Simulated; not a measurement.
System: Al (charge 0, doublet).

Basis-set convergence of Hartree-Fock and CCSD correlation energies (hartree) with the program. Correlated levels leave the core frozen unless marked. UHF or UKS for open shells. No spin-orbit coupling. Non-relativistic.

```
basis        functions       E(HF)  E(corr, CCSD)
-----------  ---------  ----------  -------------
def2-SVPD           24  -241.79074       -0.04673
def2-TZVPPD         48  -241.87445       -0.05088
def2-QZVPPD         76  -241.88068       -0.05226
```

Extrapolating the two largest sets (X = 3 and 4) as X^-3: E(corr) = (64·(-0.05226) - 27·(-0.05088))/37 = -0.0533 Eh, an estimate of the basis-set limit. The largest set recovers 98.1 % of it, the smallest 87.7 %.
